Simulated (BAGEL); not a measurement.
# C3H4FO− (SMILES C/C([O-])=C\F): RI-MP2/cc-pVDZ (density fitting with qzvpp-jkfit)

Aim: the energy change on altering one bond length of C3H4FO− at RI-MP2/cc-pVDZ (density fitting with qzvpp-jkfit), from 2 runs. 

The results are computed with BAGEL 1.2.2.

**1. The system as given**

C3H4FO− has 9 atoms, charge -1, and is taken as a singlet. SMILES: `C/C([O-])=C\F`. Geometry: relaxed at GFN2-xTB.

Bond lengths: C1–C2 1.544 Å, C2–O3 1.268 Å, C2–C4 1.353 Å, C4–F5 1.412 Å, C1–H6 1.091 Å, C1–H7 1.089 Å, C1–H8 1.091 Å, C4–H9 1.077 Å. Some angles: C1–C2–O3 119.0°, C1–C2–C4 116.3°, O3–C2–C4 124.7°, C2–C4–F5 121.7°, C2–C1–H6 110.5°, C2–C1–H7 109.3°, C2–C1–H8 110.4°, C2–C4–H9 127.1°, F5–C4–H9 111.1°, H6–C1–H7 109.2°.

**2. A single-point energy at RI-MP2/cc-pVDZ (density fitting with qzvpp-jkfit)**

Input file job.json:

```json
{ "bagel" : [

{
  "title" : "molecule",
  "basis" : "cc-pvdz.json",
  "df_basis" : "qzvpp-jkfit",
  "angstrom" : true,
  "geometry" : [
    { "atom" : "C", "xyz" : [   -0.010330,   -0.822360,   -0.765880 ] },
    { "atom" : "C", "xyz" : [    0.501460,   -0.012510,    0.445050 ] },
    { "atom" : "O", "xyz" : [    1.549860,   -0.398710,    1.043670 ] },
    { "atom" : "C", "xyz" : [   -0.224780,    1.076820,    0.786950 ] },
    { "atom" : "F", "xyz" : [   -1.385140,    1.449610,    0.073730 ] },
    { "atom" : "H", "xyz" : [   -1.025060,   -1.178630,   -0.585270 ] },
    { "atom" : "H", "xyz" : [    0.645600,   -1.675650,   -0.931410 ] },
    { "atom" : "H", "xyz" : [   -0.022980,   -0.200420,   -1.661720 ] },
    { "atom" : "H", "xyz" : [   -0.028630,    1.761850,    1.594890 ] }
  ]
},
{ "title" : "hf", "charge" : -1 },
{ "title" : "mp2", "charge" : -1, "ncore" : 5 }

]}
```

The basis set cc-pVDZ is read from a file made from the Basis Set Exchange's data (not shown).

Run with:

```bash
BAGEL_NUM_THREADS=1 BAGEL job.json > job.out
```

The log of the run:

```text
* using 1 threads per process

  ===============================================================
  ===============================================================

  *** Geometry ***

  { "atom" : "C", "xyz" : [     -0.019521,     -1.554035,     -1.447303 ] },
  { "atom" : "C", "xyz" : [      0.947622,     -0.023640,      0.841023 ] },
  { "atom" : "O", "xyz" : [      2.928811,     -0.753453,      1.972250 ] },
  { "atom" : "C", "xyz" : [     -0.424773,      2.034895,      1.487120 ] },
  { "atom" : "F", "xyz" : [     -2.617535,      2.739366,      0.139330 ] },
  { "atom" : "H", "xyz" : [     -1.937083,     -2.227288,     -1.106000 ] },
  { "atom" : "H", "xyz" : [      1.220007,     -3.166520,     -1.760110 ] },
  { "atom" : "H", "xyz" : [     -0.043426,     -0.378739,     -3.140196 ] },
  { "atom" : "H", "xyz" : [     -0.054103,      3.329414,      3.013905 ] },

  Number of auxiliary basis functions:      451

  Since a DF basis is specified, we compute 2- and 3-index integrals:
    o Being stored without compression. Storage requirement is 0.029 GB

  Number of basis functions:       90
  Number of electrons      :       39

    * METHOD: MOLECULE                             0.22

  *** RHF ***

  === Nuclear Repulsion ===
   164.4126459913

      * DIIS with orbital gradients will be used.

  === RHF iteration (cc-pvdz.json) ===
      0       -289.91313217          0.01621730           0.06
      1       -290.09921038          0.01103352           0.06
      2       -290.19430166          0.00200135           0.05
      3       -290.19773221          0.00087019           0.06
      4       -290.19833175          0.00017712           0.06
      5       -290.19838161          0.00008634           0.06
      6       -290.19839473          0.00004443           0.06
      7       -290.19839928          0.00001090           0.05
      8       -290.19839948          0.00000381           0.05
      9       -290.19839949          0.00000181           0.05
     10       -290.19839950          0.00000033           0.05
     11       -290.19839950          0.00000017           0.06
     12       -290.19839950          0.00000005           0.06
     13       -290.19839950          0.00000002           0.06
     14       -290.19839950          0.00000001           0.05
    * SCF iteration converged.

    * Permanent dipole moment:
           (    0.932757,    -0.003940,     0.846425) a.u.

    * METHOD: HF                                   0.99

  *** RHF ***

  === Nuclear Repulsion ===
   164.4126459913

      * DIIS with orbital gradients will be used.

  === RHF iteration (cc-pvdz.json) ===
      0       -290.19839950          0.00000000           0.05
    * SCF iteration converged.

    * Permanent dipole moment:
           (    0.932756,    -0.003939,     0.846425) a.u.

  === DF-MP2 calculation ===

    * freezing 5 orbitals
    * 3-index integral transformation done
    * assembly done

      MP2 correlation energy:   -0.7794980173      0.05

      MP2 total energy:       -290.9778975134

    * METHOD: MP2                                  0.18

  ===============================================================
```

Wall time 1.5 s (1 thread of Arm Neoverse V1, shared host); peak memory 0.12 GiB.

**3. The distorted shape at the same level**

Input file input.json:

```json
{ "bagel": [

{
  "title": "molecule",
  "basis": "cc-pvdz.json",
  "df_basis": "qzvpp-jkfit",
  "angstrom": true,
  "geometry": [
    { "atom": "C", "xyz": [      -0.324856,      -0.706498,      -0.945470 ] },
    { "atom": "C", "xyz": [       0.186934,       0.103352,       0.265460 ] },
    { "atom": "O", "xyz": [       1.549860,      -0.398710,       1.043670 ] },
    { "atom": "C", "xyz": [      -0.539306,       1.192682,       0.607360 ] },
    { "atom": "F", "xyz": [      -1.699666,       1.565472,      -0.105860 ] },
    { "atom": "H", "xyz": [      -1.339586,      -1.062768,      -0.764860 ] },
    { "atom": "H", "xyz": [       0.331074,      -1.559788,      -1.111000 ] },
    { "atom": "H", "xyz": [      -0.337506,      -0.084558,      -1.841310 ] },
    { "atom": "H", "xyz": [      -0.343156,       1.877712,       1.415300 ] }
  ]
},

{ "title": "hf", "charge": -1 },

{ "title": "mp2", "charge": -1, "ncore": 5 }

]}
```

The basis set cc-pVDZ is read from a file made from the Basis Set Exchange's data (not shown).

Run with:

```bash
BAGEL_NUM_THREADS=1 BAGEL input.json > input.out
```

The log of the run:

```text
* using 1 threads per process

  ===============================================================
  ===============================================================

  *** Geometry ***

  { "atom" : "C", "xyz" : [     -0.613889,     -1.335088,     -1.786679 ] },
  { "atom" : "C", "xyz" : [      0.353254,      0.195307,      0.501647 ] },
  { "atom" : "O", "xyz" : [      2.928811,     -0.753453,      1.972250 ] },
  { "atom" : "C", "xyz" : [     -1.019141,      2.253842,      1.147744 ] },
  { "atom" : "F", "xyz" : [     -3.211903,      2.958313,     -0.200046 ] },
  { "atom" : "H", "xyz" : [     -2.531451,     -2.008340,     -1.445376 ] },
  { "atom" : "H", "xyz" : [      0.625639,     -2.947572,     -2.099486 ] },
  { "atom" : "H", "xyz" : [     -0.637794,     -0.159791,     -3.479572 ] },
  { "atom" : "H", "xyz" : [     -0.648471,      3.548361,      2.674529 ] },

  Number of auxiliary basis functions:      451

  Since a DF basis is specified, we compute 2- and 3-index integrals:
    o Being stored without compression. Storage requirement is 0.029 GB

  Number of basis functions:       90
  Number of electrons      :       39

    * METHOD: MOLECULE                             0.22

  *** RHF ***

  === Nuclear Repulsion ===
   155.6656379947

      * DIIS with orbital gradients will be used.

  === RHF iteration (cc-pvdz.json) ===
      0       -289.76794973          0.01772074           0.06
      1       -289.88899018          0.01641662           0.06
      2       -290.10818396          0.00279123           0.06
      3       -290.11519253          0.00115487           0.05
      4       -290.11682663          0.00040135           0.06
      5       -290.11714024          0.00021374           0.06
      6       -290.11724337          0.00010320           0.06
      7       -290.11727244          0.00002346           0.06
      8       -290.11727289          0.00001498           0.06
      9       -290.11727315          0.00000398           0.06
     10       -290.11727319          0.00000168           0.06
     11       -290.11727320          0.00000089           0.06
     12       -290.11727320          0.00000037           0.06
     13       -290.11727320          0.00000021           0.06
     14       -290.11727320          0.00000009           0.06
     15       -290.11727320          0.00000004           0.05
     16       -290.11727320          0.00000002           0.05
     17       -290.11727320          0.00000001           0.05
    * SCF iteration converged.

    * Permanent dipole moment:
           (    1.635820,    -0.460521,     1.065516) a.u.

    * METHOD: HF                                   1.17

  *** RHF ***

  === Nuclear Repulsion ===
   155.6656379947

      * DIIS with orbital gradients will be used.

  === RHF iteration (cc-pvdz.json) ===
      0       -290.11727320          0.00000000           0.05
    * SCF iteration converged.

    * Permanent dipole moment:
           (    1.635820,    -0.460521,     1.065516) a.u.

  === DF-MP2 calculation ===

    * freezing 5 orbitals
    * 3-index integral transformation done
    * assembly done

      MP2 correlation energy:   -0.7889502367      0.05

      MP2 total energy:       -290.9062234351

    * METHOD: MP2                                  0.18

  ===============================================================
```

Run time: 1.7 s. Hardware: 1 thread of Arm Neoverse V1, shared host; peak memory 0.12 GiB.

**4. Results**

At RI-MP2/cc-pVDZ (density fitting with qzvpp-jkfit), 5 core orbitals frozen:

| quantity | value |
| --- | --- |
| first shape: total energy | -290.97790 Eh |
| first shape: correlation energy (5 core orbitals frozen) | -779.5 mEh |
| distorted shape: total energy | -290.90622 Eh |
| distorted shape: correlation energy (5 core orbitals frozen) | -789.0 mEh |
| energy change with the C2–O3 bond stretched from 1.268 to 1.648 Å | 1.950 eV |

**Reading.** With the C2–O3 bond stretched from 1.268 to 1.648 Å the energy rises by 1.95 eV (45 kcal/mol). The first shape isn't relaxed at this level, so the change isn't measured from a minimum.
